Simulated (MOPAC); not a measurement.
# C2H3F3O (SMILES FCOC(F)F): PM7

What is the vertical ionisation energy of C2H3F3O at PM7? 

Program for the calculation: MOPAC 23.2.5.

3 further runs of the same task are left out: 1 that didn't finish, 2 set aside as unsound or not needed.

## 1. The structure to begin with

C2H3F3O: 9 atoms, total charge 0, spin state singlet. SMILES: `FCOC(F)F`. Geometry: optimised at PM7. This is one conformer, not always the lowest.

Bond lengths: F1–C2 1.350 Å, C2–O3 1.405 Å, O3–C4 1.378 Å, C4–F5 1.337 Å, C4–F6 1.342 Å, C2–H7 1.112 Å, C2–H8 1.117 Å, C4–H9 1.128 Å. Some angles: F1–C2–O3 106.7°, C2–O3–C4 120.1°, O3–C4–F5 110.9°, O3–C4–F6 109.4°, F5–C4–F6 102.6°, F1–C2–H7 110.3°, F1–C2–H8 110.6°, O3–C2–H7 112.8°, O3–C2–H8 102.2°, O3–C4–H9 105.7°.

## 2. The harmonic vibrations at PM7

c2h3f3o.mop reads:

```
THERMO(298,398,100) FORCE PM7 AUX(PRECISION=9) THREADS=1


F      1.162326 +1    -0.861924 +1    -0.727941 +1
C     -0.182063 +1    -0.789066 +1    -0.823645 +1
O     -0.667635 +1    -0.563219 +1     0.475798 +1
C     -0.498977 +1     0.668065 +1     1.072111 +1
F      0.759533 +1     1.096946 +1     0.934265 +1
F     -1.199333 +1     1.591475 +1     0.395146 +1
H     -0.475499 +1     0.010504 +1    -1.538295 +1
H     -0.614287 +1    -1.790507 +1    -1.066560 +1
H     -0.833646 +1     0.537136 +1     2.141384 +1
```

On the command line:

```sh
$ mopac c2h3f3o.mop
```

c2h3f3o.out:

```text
MOPAC v23.2.5
PM7 CALCULATION RESULTS

 *  PM7        - The PM7 Hamiltonian to be used
 *  FORCE      - FORCE CALCULATION SPECIFIED
 *  THREADS=1  - MULTI-THREADING NOT USED
 *  AUX        - OUTPUT AUXILIARY INFORMATION
 *  THERMO     - THERMODYNAMIC QUANTITIES TO BE CALCULATED
THERMO(298,398,100) FORCE PM7 AUX(PRECISION=9) THREADS=1

   ATOM   CHEMICAL          X               Y               Z
  NUMBER   SYMBOL      (ANGSTROMS)     (ANGSTROMS)     (ANGSTROMS)

     1       F          1.16232600  *  -0.86192400  *  -0.72794100  *
     2       C         -0.18206300  *  -0.78906600  *  -0.82364500  *
     3       O         -0.66763500  *  -0.56321900  *   0.47579800  *
[... 5 lines of this table left out ...]
     9       H         -0.83364600  *   0.53713600  *   2.14138400  *

          CARTESIAN COORDINATES

    NO.       ATOM           X           Y           Z

     1         F          1.1623     -0.8619     -0.7279
     2         C         -0.1821     -0.7891     -0.8236
     3         O         -0.6676     -0.5632      0.4758
[... 5 lines of this table left out ...]
     9         H         -0.8336      0.5371      2.1414

           Empirical Formula: C2 H3 O F3  =     9 atoms

      MOLECULAR POINT GROUP   :   C1

      RHF CALCULATION, NO. OF DOUBLY OCCUPIED LEVELS = 19

          HEAT OF FORMATION =    -200.288167 KCALS/MOLE

          CARTESIAN COORDINATE DERIVATIVES

   NUMBER  ATOM         X            Y            Z

     1       F      0.001161    -0.000459     0.001134
     2       C     -0.002627     0.003259    -0.005283
     3       O     -0.002397     0.000750     0.001533
[... 5 lines of this table left out ...]
     9       H     -0.001724    -0.002642    -0.000540

 DIPOLE           X         Y         Z       TOTAL
 POINT-CHG.     1.836     0.006    -0.971     2.076
 HYBRID        -0.278    -0.093     0.173     0.340
 SUM            1.558    -0.087    -0.798     1.753

          GRADIENT NORM =   0.01320

          MOLECULAR WEIGHT =  100.04

          ROTATIONAL CONSTANTS IN CM(-1)

          A =    0.21381435   B =    0.09438106   C =    0.07913937

           PRINCIPAL MOMENTS OF INERTIA IN UNITS OF 10**(-40)*GRAM-CM**2

          A =      130.9208   B =      296.5929   C =      353.7146

          ORIENTATION OF MOLECULE IN FORCE CALCULATION

    NO.       ATOM         X         Y         Z

     1          F      -1.2202   -1.1726   -0.8593
     2          C       0.1296   -1.1726   -0.8593
     3          O       0.5333    0.1736   -0.8593
[... 5 lines of this table left out ...]
     9          H       0.6399    1.9938   -0.0297

    FIRST DERIVATIVES WILL BE USED IN THE CALCULATION OF SECOND DERIVATIVES

          ESTIMATED TIME TO COMPLETE CALCULATION =        0.00 SECONDS

    FOR POINT-GROUP C1   THERE ARE   1 UNIQUE SYMMETRY FUNCTIONS.

 STEP:   1 TIME =     0.01 SECS, INTEGRAL =      0.01 TIME LEFT: 172799.99
 STEP:   2 TIME =     0.00 SECS, INTEGRAL =      0.01 TIME LEFT: 172799.99
 STEP:   3 TIME =     0.00 SECS, INTEGRAL =      0.01 TIME LEFT: 172799.99
 STEP:   4 TIME =     0.01 SECS, INTEGRAL =      0.02 TIME LEFT: 172799.98
 STEP:   5 TIME =     0.00 SECS, INTEGRAL =      0.02 TIME LEFT: 172799.98
 STEP:   6 TIME =     0.00 SECS, INTEGRAL =      0.02 TIME LEFT: 172799.98
 STEP:   7 TIME =     0.00 SECS, INTEGRAL =      0.02 TIME LEFT: 172799.98
 STEP:   8 TIME =     0.01 SECS, INTEGRAL =      0.02 TIME LEFT: 172799.98
 STEP:   9 TIME =     0.00 SECS, INTEGRAL =      0.02 TIME LEFT: 172799.98
 STEP:  10 TIME =     0.00 SECS, INTEGRAL =      0.02 TIME LEFT: 172799.98
 STEP:  11 TIME =     0.00 SECS, INTEGRAL =      0.02 TIME LEFT: 172799.98
 STEP:  12 TIME =     0.01 SECS, INTEGRAL =      0.03 TIME LEFT: 172799.97
 STEP:  13 TIME =     0.00 SECS, INTEGRAL =      0.03 TIME LEFT: 172799.97
 STEP:  14 TIME =     0.00 SECS, INTEGRAL =      0.03 TIME LEFT: 172799.97
 STEP:  15 TIME =     0.00 SECS, INTEGRAL =      0.03 TIME LEFT: 172799.97
 STEP:  16 TIME =     0.01 SECS, INTEGRAL =      0.04 TIME LEFT: 172799.96
 STEP:  17 TIME =     0.00 SECS, INTEGRAL =      0.04 TIME LEFT: 172799.96
 STEP:  18 TIME =     0.00 SECS, INTEGRAL =      0.04 TIME LEFT: 172799.96
 STEP:  19 TIME =     0.00 SECS, INTEGRAL =      0.04 TIME LEFT: 172799.96
 STEP:  20 TIME =     0.01 SECS, INTEGRAL =      0.05 TIME LEFT: 172799.95
 STEP:  21 TIME =     0.00 SECS, INTEGRAL =      0.05 TIME LEFT: 172799.95
 STEP:  22 TIME =     0.00 SECS, INTEGRAL =      0.05 TIME LEFT: 172799.95
 STEP:  23 TIME =     0.00 SECS, INTEGRAL =      0.05 TIME LEFT: 172799.95
 STEP:  24 TIME =     0.00 SECS, INTEGRAL =      0.05 TIME LEFT: 172799.95
 STEP:  25 TIME =     0.01 SECS, INTEGRAL =      0.05 TIME LEFT: 172799.95
 STEP:  26 TIME =     0.00 SECS, INTEGRAL =      0.05 TIME LEFT: 172799.95
 STEP:  27 TIME =     0.00 SECS, INTEGRAL =      0.05 TIME LEFT: 172799.95

(To convert to Hartree/Bohr^2, multiply by (10^(-21) x N x a0^2)/(4.184 x 627.51) =  0.0642)

           FORCE MATRIX IN MILLIDYNES/ANGSTROM

                  F  1       C  2       O  3       C  4       F  5       F  6
 ------------------------------------------------------------------------------
     F    1   8.862219
     C    2   7.057563  13.588888
     O    3   1.304470   4.118120  10.318034
     C    4   0.191113   1.239761   4.457907  16.102071
[... 4 lines of this table left out ...]
     H    9   0.017185   0.123402   0.690262   2.975445   0.714444   0.719321

                  H  7       H  8       H  9
 ------------------------------------------
     H    7   4.055190
     H    8   0.398493   4.058630
     H    9   0.009984   0.031498   3.986237

          HEAT OF FORMATION =    -200.288167 KCALS/MOLE

[... 34 lines left out ...]
           MASS-WEIGHTED COORDINATE ANALYSIS (NORMAL COORDINATES)
[... 35 lines left out ...]
 TRANSITION DIPOLE   0.3640         C 2 -- H 7         +22.0% (631.5%)     83.6%
[... 7 lines left out ...]
 TRANSITION DIPOLE   0.6205         F 1 -- C 2         +15.4% (167.3%)      0.1%
[... 7 lines left out ...]
 TRANSITION DIPOLE   0.5226         F 1 -- C 2         +22.2% (198.0%)      0.3%
[... 7 lines left out ...]
 TRANSITION DIPOLE   0.6849         F 5 -- F 6         +13.4% (106.4%)      2.3%
[... 7 lines left out ...]
 TRANSITION DIPOLE   0.7150         C 4 -- F 6         +19.4% ( 90.8%)      0.3%
[... 7 lines left out ...]
 TRANSITION DIPOLE   1.3638         C 2 -- O 3         +17.9% ( 79.9%)      0.7%
[... 7 lines left out ...]
 TRANSITION DIPOLE   0.5546         C 4 -- F 6         +14.5% ( 72.0%)      3.7%
[... 7 lines left out ...]
 TRANSITION DIPOLE   0.5044         C 2 -- H 8         +13.9% ( 62.9%)     79.0%
[... 7 lines left out ...]
 TRANSITION DIPOLE   0.3076         C 2 -- H 7         +29.1% ( 74.4%)     21.6%
[... 5 lines left out ...]
 VIBRATION         10   10A          ATOM PAIR     ENERGY CONTRIBUTION    RADIAL
 FREQUENCY          1138.99         C 2 -- H 8         +45.1% ( 72.1%)      0.7%
 TRANSITION DIPOLE   0.3889         C 2 -- H 7         +34.5% ( 63.0%)      0.4%
 TRAVEL (Ang.)       0.3912         C 4 -- H 9         +10.8% ( 35.3%)      3.7%
 REDUCED MASS        0.3868         C 4 -- F 6          +2.5% ( 16.9%)      0.8%
 EFFECTIVE MASS      1.7432
 FORCE CONSTANT      0.2956

 VIBRATION         11   11A          ATOM PAIR     ENERGY CONTRIBUTION    RADIAL
 FREQUENCY          1161.61         C 4 -- H 9         +87.7% ( 90.8%)      0.0%
 TRANSITION DIPOLE   0.1244         F 5 -- F 6          +5.7% ( 23.0%)      0.1%
 TRAVEL (Ang.)       0.2524         C 4 -- F 6          +3.4% ( 17.9%)     81.4%
 REDUCED MASS        0.9112         C 4 -- F 5          +3.0% ( 16.8%)     88.8%
 EFFECTIVE MASS      2.4182
 FORCE CONSTANT      0.7244

 VIBRATION         12   12A          ATOM PAIR     ENERGY CONTRIBUTION    RADIAL
 FREQUENCY          1205.69         C 4 -- H 9         +30.1% ( 70.6%)     13.0%
 TRANSITION DIPOLE   0.9622         O 3 -- C 4         +19.8% ( 57.3%)     87.1%
 TRAVEL (Ang.)       0.2093         C 4 -- F 5         +15.5% ( 50.7%)     29.0%
 REDUCED MASS        1.2771         C 4 -- F 6         +14.7% ( 49.3%)     26.1%
 EFFECTIVE MASS      8.1222
 FORCE CONSTANT      1.0938

 VIBRATION         13   13A          ATOM PAIR     ENERGY CONTRIBUTION    RADIAL
 FREQUENCY          1231.46         C 2 -- O 3         +36.1% ( 79.6%)     95.8%
 TRANSITION DIPOLE   1.8572         O 3 -- C 4         +25.4% ( 66.9%)     64.8%
 TRAVEL (Ang.)       0.1078         C 4 -- H 9         +10.2% ( 42.3%)     23.3%
 REDUCED MASS        4.7119         C 2 -- H 8          +8.1% ( 37.7%)      3.9%
 EFFECTIVE MASS     11.3826
 FORCE CONSTANT      4.2100

 VIBRATION         14   14A          ATOM PAIR     ENERGY CONTRIBUTION    RADIAL
 FREQUENCY          1281.20         F 1 -- C 2         +32.5% ( 55.6%)     99.4%
 TRANSITION DIPOLE   0.4642         C 2 -- H 7         +31.6% ( 54.9%)      6.6%
 TRAVEL (Ang.)       0.1943         C 2 -- H 8         +27.1% ( 50.8%)      7.5%
 REDUCED MASS        1.3940         C 2 -- O 3          +6.9% ( 25.6%)     15.0%
 EFFECTIVE MASS      5.8494
 FORCE CONSTANT      1.3482

 VIBRATION         15   15A          ATOM PAIR     ENERGY CONTRIBUTION    RADIAL
 FREQUENCY          1310.58         C 2 -- H 7         +32.0% ( 65.1%)      0.5%
 TRANSITION DIPOLE   0.5700         C 2 -- H 8         +20.5% ( 52.1%)      1.2%
 TRAVEL (Ang.)       0.2998         C 4 -- F 6         +13.8% ( 42.8%)     84.2%
 REDUCED MASS        0.5724         C 4 -- F 5         +10.1% ( 36.6%)     49.8%
 EFFECTIVE MASS      4.6593
 FORCE CONSTANT      0.5792

 VIBRATION         16   16A          ATOM PAIR     ENERGY CONTRIBUTION    RADIAL
 FREQUENCY          1367.57         F 1 -- C 2         +19.0% ( 63.7%)     98.3%
 TRANSITION DIPOLE   1.6511         C 2 -- H 8         +15.0% ( 56.6%)      3.8%
 TRAVEL (Ang.)       0.1557         C 2 -- H 7         +14.9% ( 56.4%)      5.6%
 REDUCED MASS        2.0344         C 4 -- F 6         +13.3% ( 53.2%)     84.8%
 EFFECTIVE MASS     10.4200         C 2 -- O 3         +10.1% ( 46.4%)      1.0%
 FORCE CONSTANT      2.2417

 VIBRATION         17   17A          ATOM PAIR     ENERGY CONTRIBUTION    RADIAL
 FREQUENCY          1407.88         C 4 -- F 6         +22.6% ( 72.3%)     97.6%
 TRANSITION DIPOLE   1.4622         C 4 -- H 9         +14.2% ( 57.3%)      1.2%
 TRAVEL (Ang.)       0.1259         O 3 -- C 4         +13.5% ( 55.8%)     33.2%
 REDUCED MASS        3.0232         C 4 -- F 5         +13.3% ( 55.5%)     19.9%
 EFFECTIVE MASS     11.5365         F 1 -- C 2         +10.1% ( 48.3%)     96.3%
 FORCE CONSTANT      3.5306

 VIBRATION         18   18A          ATOM PAIR     ENERGY CONTRIBUTION    RADIAL
 FREQUENCY          1431.59         C 4 -- F 5         +31.1% ( 87.4%)     98.6%
 TRANSITION DIPOLE   2.9497         C 4 -- H 9         +18.6% ( 67.5%)      2.4%
 TRAVEL (Ang.)       0.0967         O 3 -- C 4         +18.1% ( 66.7%)     31.2%
 REDUCED MASS        5.0352         C 4 -- F 6         +17.3% ( 65.1%)     13.5%
 EFFECTIVE MASS     12.7833
 FORCE CONSTANT      6.0800

 VIBRATION         19   19A          ATOM PAIR     ENERGY CONTRIBUTION    RADIAL
 FREQUENCY          2612.26         C 4 -- H 9         +75.3% ( 88.5%)    100.0%
 TRANSITION DIPOLE   0.6726         C 2 -- H 7         +11.1% ( 33.9%)     98.5%
 TRAVEL (Ang.)       0.2080         C 2 -- H 8         +10.8% ( 33.4%)     98.4%
 REDUCED MASS        0.5967         O 3 -- C 4          +0.8% (  9.0%)      1.8%
 EFFECTIVE MASS      1.3785
 FORCE CONSTANT      2.3989

 VIBRATION         20   20A          ATOM PAIR     ENERGY CONTRIBUTION    RADIAL
 FREQUENCY          2613.82         C 2 -- H 7         +42.8% ( 67.4%)     98.6%
 TRANSITION DIPOLE   0.7127         C 2 -- H 8         +34.6% ( 60.6%)     98.0%
 TRAVEL (Ang.)       0.2684         C 4 -- H 9         +20.3% ( 46.4%)    100.0%
 REDUCED MASS        0.3581         F 1 -- C 2          +0.8% (  9.5%)      0.0%
 EFFECTIVE MASS      1.4683
 FORCE CONSTANT      1.4415

 VIBRATION         21   21A          ATOM PAIR     ENERGY CONTRIBUTION    RADIAL
 FREQUENCY          2665.69         C 2 -- H 8         +54.0% ( 72.5%)     96.4%
 TRANSITION DIPOLE   0.4357         C 2 -- H 7         +44.8% ( 66.0%)     95.6%
 TRAVEL (Ang.)       0.2280         C 2 -- O 3          +0.5% (  7.3%)     19.2%
 REDUCED MASS        0.4865         F 1 -- C 2          +0.5% (  7.1%)     35.3%
 EFFECTIVE MASS      1.2092
 FORCE CONSTANT      2.0369

      SYMMETRY NUMBER FOR POINT-GROUP C1  =  1

          SYSTEM IS A GROUND STATE

          MOLECULE IS NOT LINEAR

          THERE ARE 21 GENUINE VIBRATIONS IN THIS SYSTEM
          THIS THERMODYNAMICS CALCULATION IS LIMITED TO
          MOLECULES WHICH HAVE NO INTERNAL ROTATIONS

                    CALCULATED THERMODYNAMIC PROPERTIES
                                          *
   TEMP. (K)   PARTITION FUNCTION   H.O.F.    ENTHALPY  HEAT CAPACITY ENTROPY
                                   KCAL/MOL   CAL/MOLE    CAL/K/MOL  CAL/K/MOL

 298.00  VIB.     0.2218D+02                  1945.2229    12.7533    12.6863
         ROT.     0.1322D+06                   888.2803     2.9808    26.4142
         INT.     0.2932D+07                  2833.5032    15.7341    39.1004
[... 13 lines of this table left out ...]
         TOT.                     -197.999    6602.9215    25.0507    85.4103

   *: NOTE: HEATS OF FORMATION ARE RELATIVE TO THE
            ELEMENTS IN THEIR STANDARD STATE AT 298K
              (=  Standard Enthalpy of Formation).

            Hvib:  Zero-point energy is not included.
                   frequencies of less than zero cm-1 are not included.
            Hrot = (3/2)RT
            Htra = (3/2)RT + pV = (5/2)RT

            Heat capacity is Cp, not Cv

           FORCE CONSTANT IN CARTESIAN COORDINATES (Millidynes/A)

    ATOM   CHEMICAL       X               Y               Z
   NUMBER   SYMBOL  FORCE CONSTANT  FORCE CONSTANT  FORCE CONSTANT

      1       F        8.792068        0.847114        0.689608
      2       C        9.390439        7.144879        6.736487
      3       O        2.150595        7.422153        5.775617
[... 5 lines of this table left out ...]
      9       H        0.897789        3.473887        0.969285

 *                    *
 * JOB ENDED NORMALLY *
 *                    *

 TOTAL JOB TIME:             0.05 SECONDS

 == MOPAC DONE ==
```

Run time: 0.08 s. Hardware: 1 thread of Intel Xeon 6975P-C (Granite Rapids), shared host.

(Continued in part 2 of 2.)
